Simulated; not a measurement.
# doublet [C3H4F2]+: levels of theory compared

Wanted: a comparison of 6 runs (U-wB97X/6-31G*, UCAM-B3LYP/6-31G*, UHSE06/6-31G*, USVWN5/6-31G*, UBCCD(T)/6-31G*, UCCSD/6-31G*) of doublet [C3H4F2]+. 

The results are computed with an electronic-structure code.

51 further runs of the same task are left out: 51 set aside as unsound or not needed.

### Step 1. The structure to begin with

[C3H4F2]+ has 9 atoms, charge +1, and is taken as a doublet. As SMILES of the parent species, `C/C(F)=C\F`. The shape is that of a PBE0-D4/def2-TZVP optimisation. That shape belongs to the parent species and isn't relaxed for this state.

Bond lengths: C1–C2 1.476 Å, C2–F3 1.346 Å, C2–C4 1.323 Å, C4–F5 1.339 Å, C1–H6 1.089 Å, C1–H7 1.093 Å, C1–H8 1.093 Å, C4–H9 1.082 Å. Some angles: C1–C2–F3 114.4°, C1–C2–C4 128.4°, F3–C2–C4 117.1°, C2–C4–F5 120.9°, C2–C1–H6 110.3°, C2–C1–H7 110.4°, C2–C1–H8 110.3°, C2–C4–H9 124.5°, F5–C4–H9 114.6°, H6–C1–H7 109.0°.

### Step 2. A single-point energy at U-wB97X/6-31G(d) (spherical functions) (run 1)

molecule.yaml reads:

```yaml
basis:
  gaussian: {orbitals: 6-31G_st_-spherical.json}
crystal:
  periodic: [false, false, false]
  atoms:
    - {symbol: C, position_ang: [-0.083600, -0.905600, -0.707100]}
    - {symbol: C, position_ang: [0.463600, 0.193800, 0.110900]}
    - {symbol: F, position_ang: [1.803900, 0.306600, 0.067200]}
    - {symbol: C, position_ang: [-0.190800, 1.061800, 0.864700]}
    - {symbol: F, position_ang: [-1.525900, 1.018200, 0.962800]}
    - {symbol: H, position_ang: [-1.168900, -0.934100, -0.623300]}
    - {symbol: H, position_ang: [0.324300, -1.864700, -0.376800]}
    - {symbol: H, position_ang: [0.189000, -0.770100, -1.757300]}
    - {symbol: H, position_ang: [0.276900, 1.847900, 1.441900]}
total_charge: 1
magnetization: {spin_polarized: true, initial_magnetization: 1}
hamiltonian: {xc: {name: wB97X}}
accuracy: high
output: {orbitals: {seedname: orbitals}}
```

The basis set 6-31G* is read from a file made from the Basis Set Exchange's data (not shown).

Command:

```
$ dft run molecule.yaml --threads 1 --pin off --max-ram 3480MiB --events-out events.jsonl --progress --plain --runs-dir runs
```

Standard output:

```text
Warning: RAYON_NUM_THREADS=1 ignored (pool sized by the plan → 1); use --threads N
Functional definition: wB97X
  name "wB97X"
  parameter omega = 0.3/bohr
  parameter cx = 0.157706
  parameter cx1 = 0.726479
  parameter cx2 = 1.04760
  parameter cx3 = -5.70635
  parameter cx4 = 13.2794
  parameter css1 = -4.33879
  parameter css2 = 18.2308
  parameter css3 = -31.7430
  parameter css4 = 17.2901
  parameter cos1 = 2.37031
  parameter cos2 = -11.3995
  parameter cos3 = 6.58405
  parameter cos4 = -3.78132
  exchange = spin_sum(e_x_unif_sr(omega)*poly(b97_u_x, 1 - cx, cx1, cx2, cx3, cx4)) + cx*exact_x_sr(omega)
      + exact_x_lr(omega)
  correlation = spin_sum(e_c_pw_same_spin*poly(b97_u_same, 1, css1, css2, css3, css4))
      + integral(e_c_pw_opposite_spin*poly(b97_u_opposite, 1, cos1, cos2, cos3, cos4))
1850 factors; integrals over basis functions are off by at most 3.1e-9 eV
313 factors; integrals over basis functions are off by at most 2.0e-9 eV
mean field evaluation 1: about -8592.8044 eV, gradient 3.6e1 eV
mean field evaluation 2: about -8592.4678 eV, gradient 4.0e1 eV
mean field evaluation 4: about -8597.1155 eV, gradient 1.0e0 eV
mean field evaluation 8: about -8597.2942 eV, gradient 4.3e-2 eV
mean field evaluation 16: about -8597.2943 eV, gradient 1.8e-4 eV
mean field -8597.29427569 eV, -315.9447371763 hartree, gradient 3.9e-8 eV, S^2 0.752303; 0 other end points of the search recorded, 0 dependent functions left out
reference -8597.29427402 eV, -315.9447371148 hartree; 20, 19 occupied and 58, 59 virtual orbitals, 1850 factors
Total energy: -8597.29427402 eV, -315.9447371148 hartree
```

Wall time 50 s (1 thread of Arm Neoverse V2, shared host); peak memory 0.73 GiB.

### Step 3. A single-point energy at UCAM-B3LYP/6-31G(d) (spherical functions) (run 2)

run.yaml reads:

```yaml
crystal:
  periodic: [false, false, false]
  atoms:
    - {symbol: C, position_ang: [-0.083600, -0.905600, -0.707100]}
    - {symbol: C, position_ang: [0.463600, 0.193800, 0.110900]}
    - {symbol: F, position_ang: [1.803900, 0.306600, 0.067200]}
    - {symbol: C, position_ang: [-0.190800, 1.061800, 0.864700]}
    - {symbol: F, position_ang: [-1.525900, 1.018200, 0.962800]}
    - {symbol: H, position_ang: [-1.168900, -0.934100, -0.623300]}
    - {symbol: H, position_ang: [0.324300, -1.864700, -0.376800]}
    - {symbol: H, position_ang: [0.189000, -0.770100, -1.757300]}
    - {symbol: H, position_ang: [0.276900, 1.847900, 1.441900]}
basis:
  gaussian:
    orbitals: 6-31G_st_-spherical.json
total_charge: 1
magnetization:
  spin_polarized: true
  initial_magnetization: 1
hamiltonian:
  xc: {name: CAM-B3LYP}
accuracy: high
output: {orbitals: {seedname: orbitals}}
```

The basis set 6-31G* is read from a file made from the Basis Set Exchange's data (not shown).

Command:

```
$ dft run run.yaml --threads 1 --pin off --max-ram 3480MiB --events-out events.jsonl --progress --plain --runs-dir runs
```

Standard output:

```text
Warning: RAYON_NUM_THREADS=1 ignored (pool sized by the plan → 1); use --threads N
Functional definition: CAM-B3LYP
  name "CAM-B3LYP"
  parameter alpha = 0.19
  parameter beta = 0.46
  parameter omega = 0.33/bohr
  parameter ac = 0.81
  exchange = (1 - alpha - beta)*b88_x + beta*b88_x_sr(omega) + alpha*exact_x + beta*exact_x_lr(omega)
  correlation = (1 - ac)*vwn5_c + ac*lyp_c
1850 factors; integrals over basis functions are off by at most 3.1e-9 eV
363 factors; integrals over basis functions are off by at most 2.5e-9 eV
mean field evaluation 1: about -8591.0205 eV, gradient 3.8e1 eV
mean field evaluation 2: about -8589.8786 eV, gradient 4.5e1 eV
mean field evaluation 4: about -8595.9472 eV, gradient 1.1e0 eV
mean field evaluation 8: about -8596.1559 eV, gradient 6.1e-2 eV
mean field evaluation 16: about -8596.1559 eV, gradient 1.5e-4 eV
mean field -8596.15590014 eV, -315.9029026466 hartree, gradient 7.1e-8 eV, S^2 0.751963; 0 other end points of the search recorded, 0 dependent functions left out
reference -8596.15591433 eV, -315.9029031680 hartree; 20, 19 occupied and 58, 59 virtual orbitals, 1850 factors
Total energy: -8596.15591433 eV, -315.9029031680 hartree
```

Run time: 14 s. Hardware: 1 thread of Arm Neoverse V2, shared host; peak memory 0.39 GiB.

Runs 3 to 5 aren't shown in full; the table further down has their settings and results.

### Step 4. The energy at UCCSD/6-31G(d) (spherical functions) (run 6)

Edit molecule.yaml of step 2 so:

```diff
@@ -1,3 +1 @@
-basis:
-  gaussian: {orbitals: 6-31G_st_-spherical.json}
 crystal:
@@ -14,6 +12,14 @@
     - {symbol: H, position_ang: [0.276900, 1.847900, 1.441900]}
+basis:
+  gaussian:
+    orbitals: 6-31G_st_-spherical.json
 total_charge: 1
-magnetization: {spin_polarized: true, initial_magnetization: 1}
-hamiltonian: {xc: {name: wB97X}}
+magnetization:
+  spin_polarized: true
+  initial_magnetization: 1
+correlation:
+  method: ccsd
+  frozen_orbitals: {C: 1, F: 1, H: 0}
 accuracy: high
-output: {orbitals: {seedname: orbitals}}
+scf:
+  omitted_lower_state_checks: [cluster_reference, increment]
```

The basis set 6-31G* is read from a file made from the Basis Set Exchange's data (not shown).

Command:

```
$ dft run molecule.yaml --threads 1 --pin off --max-ram 3480MiB --events-out events.jsonl --progress --plain --runs-dir runs
```

Standard output, shortened:

```text
Warning: RAYON_NUM_THREADS=1 ignored (pool sized by the plan → 1); use --threads N
Functional definition: HF
  name "HF"
[...]
1850 factors; integrals over basis functions are off by at most 3.1e-9 eV
[...]
mean field -8556.55715733 eV, -314.4476756891 hartree, gradient 2.7e-8 eV, S^2 0.755244; 0 other end points of the search recorded, 0 dependent functions left out
5 core orbitals not correlated: weight in the atoms' cores, before any rotation towards them, 1.000 or more for the frozen orbitals, at most 0.000 for the correlated occupied ones
reference -8556.55715733 eV, -314.4476756891 hartree; 15, 14 occupied and 58, 59 virtual orbitals, 1850 factors
second order -18.65010297 eV of doubles, -0.00000000 eV of singles
cycle   1  -18.87653688 eV  change   -2.3e-1 eV  update   1.3e-1
[...]
cycle  24  -19.59479678 eV  change   -2.4e-9 eV  update   3.3e-9
Total energy: -8576.15195411 eV, -315.1677711888 hartree
Checks for a lower state left out: cluster_reference, increment
```

It took 57 s on 1 thread of Arm Neoverse V2, shared host; peak memory 0.82 GiB.

### Step 5. The series

```
run                                    level  frozen core orbitals  energy (Eh)  HOMO energy (eV)  LUMO energy (eV)   ⟨S²⟩  wall time
  1     U-wB97X/6-31G* (spherical functions)                     –  -315.944737            -17.74             -9.56  0.752       50 s
  2  UCAM-B3LYP/6-31G* (spherical functions)                     –  -315.902903            -16.73            -10.65  0.752       14 s
  3      UHSE06/6-31G* (spherical functions)                     –  -315.677149            -15.00            -12.23  0.752       13 s
  4      USVWN5/6-31G* (spherical functions)                     –  -313.664355            -13.82            -13.04  0.751      4.8 s
  5    UBCCD(T)/6-31G* (spherical functions)                     5  -315.188577                 –                 –  0.755    1.8 min
  6       UCCSD/6-31G* (spherical functions)                     5  -315.167771                 –                 –  0.755       57 s
```

### Step 6. Summary of results

| quantity | value |
| --- | --- |
| run 6: total energy | -315.16777 Eh |
| run 6: correlation energy (5 core orbitals frozen) | -720.1 mEh |
| run 6: ⟨S²⟩ of the reference determinant | 0.755 |
| run 6: T1 diagnostic | 0.022 |

Totals of different functionals can't be ranked against each other. All runs together took 4.1 min, the longest 1.8 min.
